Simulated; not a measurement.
Lattice constant a (Å) of solids drawn from the class of tetrahedrally bonded semiconductors and semimetals, at two levels: PBE (PAW), and B3LYP (VWN-RPA form) (plane waves, PAW).

| solid | PBE | B3LYP (VWN-RPA form) | shift (%) |
|---|---|---|---|
| zinc-blende CuI | 6.079 | 6.227 | +2.43 |
| zinc-blende BP | 4.548 | 4.561 | +0.29 |
| zinc-blende CdTe | 6.618 | 6.673 | +0.83 |
| zinc-blende GaSb | 6.214 | 6.241 | +0.43 |
| zinc-blende HgS (metastable phase) | 5.991 | 6.039 | +0.80 |
| zinc-blende HgSe | 6.260 | 6.305 | +0.72 |
| zinc-blende InP | 5.959 | 5.985 | +0.44 |
| zinc-blende InAs | 6.186 | 6.207 | +0.34 |
| zinc-blende AlAs | 5.728 | 5.735 | +0.12 |

The shifts run from +0.12 % to +2.43 %, with a median of +0.44 %.

Of 9 rows, B3LYP (VWN-RPA form) is the larger in 9 and the smaller in 0.

The program's runs of these crystals have no spin polarisation.

Spin–orbit coupling is left out, also for the solids with elements from indium on (zinc-blende CuI, zinc-blende CdTe, zinc-blende GaSb, zinc-blende HgS, zinc-blende HgSe, zinc-blende InP, zinc-blende InAs); its size isn't shown.

Caveats: the cell's volume (not its lattice constant) is over a tenth larger than the published one: the level's own overestimate first of all, though another phase or state, or a fault of the published cell, is possible (B3LYP (VWN-RPA form): zinc-blende HgS, zinc-blende HgSe); the gap of the solid is closed in this run (PBE: zinc-blende GaSb, zinc-blende InAs; B3LYP (VWN-RPA form): zinc-blende InAs); zinc-blende HgS and HgSe have no gap under PBE either. The program's density-functional and Hartree–Fock values are scalar-relativistic unless marked +SOC, with PAW data made under PBE.
